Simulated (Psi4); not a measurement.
# AlH2F (SMILES [H][Al]([H])[F]) at B3LYP/jun-cc-pVDZ (sweep point 2)

What is the vertical singlet–triplet gap of AlH2F at B3LYP/jun-cc-pVDZ (sweep point 2)? 

The results are computed with Psi4 1.11.

## (1) Starting point

The species is AlH2F (4 atoms), meant as a singlet with charge 0. As SMILES, `[H][Al]([H])[F]`. The shape comes from GFN2-xTB, which is rough for such elements, and wasn't checked as a minimum.

Bond lengths: Al1–F4 1.642 Å, Al1–H2 1.528 Å, Al1–H3 1.528 Å. Angles: H2–Al1–F4 119.2°, H3–Al1–F4 119.2°, H2–Al1–H3 121.7°.

## (2) The energy at B3LYP/jun-cc-pVDZ (sweep point 2)

alfh2.inp

```
memory 1600 mb

molecule {
  0 1
  Al     0.03703863     0.06175625     0.00177634
  H      2.92323624    -0.03376941     0.02660734
  H     -1.39648871     2.56779765    -0.03669848
  F     -1.56378616    -2.59578450     0.00831479
  units bohr
  symmetry c1
}

set {
  basis jun-cc-pVDZ
  puream true
  scf_type pk
  dft_radial_points 99
  dft_spherical_points 590
}

e, wfn = energy('b3lyp', return_wfn=True)
print_variables()
```

Run with:

```sh
$ psi4 -n 1 alfh2.inp alfh2.out
```

alfh2.out:

```text
[...]
  Running in c1 symmetry.
[...]
  Nuclear repulsion =   50.398213586904838
[...]
  Multiplicity = 1
[...]
  Nalpha       = 12
  Nbeta        = 12
[...]
    Number of basis functions: 50
[...]
   @RKS iter   1:  -343.45157933058346   -4.69084e-01   1.02865e-02 DIIS/ADIIS
[...]
   @RKS iter   7:  -343.55043258647044   -5.07015e-09   1.64314e-07 DIIS
[...]
    Orbital Energies [Eh]
    ---------------------
    Doubly Occupied:
       1A    -56.083557     2A    -24.676890     3A     -4.171584
       4A     -2.728518     5A     -2.723803     6A     -2.720102
       7A     -1.160623     8A     -0.478999     9A     -0.418943
      10A     -0.418239    11A     -0.393090    12A     -0.318355
[...]
  @RKS Final Energy:  -343.55043258647044
   => Energetics <=
    Nuclear Repulsion Energy =             50.3982135869048378
    One-Electron Energy =                -578.0495350917335600
    Two-Electron Energy =                 208.2497048261827501
    DFT Exchange-Correlation Energy =     -24.1488159078244848
    Empirical Dispersion Energy =           0.0000000000000000
    VV10 Nonlocal Energy =                  0.0000000000000000
    Total Energy =                       -343.5504325864704356
[...]
 Multipole Moments:
 ------------------------------------------------------------------------------------
     Multipole            Electronic (a.u.)      Nuclear  (a.u.)        Total (a.u.)
 ------------------------------------------------------------------------------------
 L = 1.  Multiply by 2.5417464519 to convert [e a0] to [Debye]
 Dipole X            :         -1.2078851            1.5211152            0.3132302
 Dipole Y            :         -2.0043233            2.5246823            0.5203590
 Dipole Z            :          0.0112758           -0.0100376            0.0012382
 Magnitude           :                                                    0.6073616
[...]
```

It took 6.9 s on 1 thread of Intel Xeon Platinum 8375C at 2.90GHz (Ice Lake), shared host; peak memory 0.61 GiB.

## (3) The triplet at the same level

job.inp

```
memory 1.6 GB

molecule {
  0 3
  Al     0.03703863     0.06175625     0.00177634
  H      2.92323624    -0.03376941     0.02660734
  H     -1.39648871     2.56779765    -0.03669848
  F     -1.56378616    -2.59578450     0.00831479
  units au
  symmetry c1
}

set globals {
  reference uks
  puream true
  scf_type pk
  dft_radial_points 99
  dft_spherical_points 590
  maxiter 150
}

e_tot = energy("b3lyp/jun-cc-pVDZ")
```

Run with:

```sh
$ psi4 -n 1 job.inp job.out
```

job.out:

```text
[...]
  Running in c1 symmetry.
[...]
  Nuclear repulsion =   50.398213586904838
[...]
  Multiplicity = 3
[...]
  Nalpha       = 13
  Nbeta        = 11
[...]
    Number of basis functions: 50
[...]
   @UKS iter   1:  -343.25080941517683   -2.68315e-01   1.02749e-02 DIIS/ADIIS
[...]
   @UKS iter  10:  -343.34975320293370   -1.09357e-08   2.50113e-07 DIIS
[...]
   @S^2 Observed:                2.007360249E+00
[...]
    Orbital Energies [Eh]
    ---------------------
    Alpha Occupied:
       1A    -56.094719     2A    -24.691575     3A     -4.185465
       4A     -2.740470     5A     -2.738405     6A     -2.737744
       7A     -1.174464     8A     -0.522645     9A     -0.451880
      10A     -0.451047    11A     -0.429986    12A     -0.411927
      13A     -0.139233
    Alpha Virtual:
      14A     -0.041413    15A     -0.008869    16A      0.001181
      17A      0.008552    18A      0.017626    19A      0.041504
      20A      0.099421    21A      0.184265    22A      0.185343
      23A      0.185783    24A      0.198605    25A      0.232947
[...]
  @UKS Final Energy:  -343.34975320293370
   => Energetics <=
    Nuclear Repulsion Energy =             50.3982135869048378
    One-Electron Energy =                -577.4666354506609878
    Two-Electron Energy =                 207.7867686840296528
    DFT Exchange-Correlation Energy =     -24.0681000232071902
    Empirical Dispersion Energy =           0.0000000000000000
    VV10 Nonlocal Energy =                  0.0000000000000000
    Total Energy =                       -343.3497532029336980
[...]
 Multipole Moments:
 ------------------------------------------------------------------------------------
     Multipole            Electronic (a.u.)      Nuclear  (a.u.)        Total (a.u.)
 ------------------------------------------------------------------------------------
 L = 1.  Multiply by 2.5417464519 to convert [e a0] to [Debye]
 Dipole X            :         -1.0732061            1.5211152            0.4479091
 Dipole Y            :         -1.7819712            2.5246823            0.7427110
 Dipole Z            :          0.0021645           -0.0100376           -0.0078731
 Magnitude           :                                                    0.8673547
[...]
```

It took 10 s on 1 thread of Intel Xeon Platinum 8375C at 2.90GHz (Ice Lake), shared host; peak memory 0.63 GiB.

## (4) Outcome

Level: B3LYP/jun-cc-pVDZ (sweep point 2).

| quantity | value |
| --- | --- |
| singlet: total energy | -343.55043 Eh |
| singlet: dipole moment | 1.54 D |
| singlet: HOMO energy | -8.66 eV |
| singlet: LUMO energy | -1.73 eV |
| singlet: HOMO–LUMO gap | 6.94 eV |
| triplet: total energy | -343.34975 Eh |
| triplet: dipole moment | 2.20 D |
| triplet: HOMO energy (highest over α and β) | -3.79 eV |
| triplet: ⟨S²⟩ | 2.007 |
| vertical energy of the triplet above the singlet | 5.461 eV |

In words: At this shape the triplet lies 5.46 eV (126 kcal/mol) above the singlet.
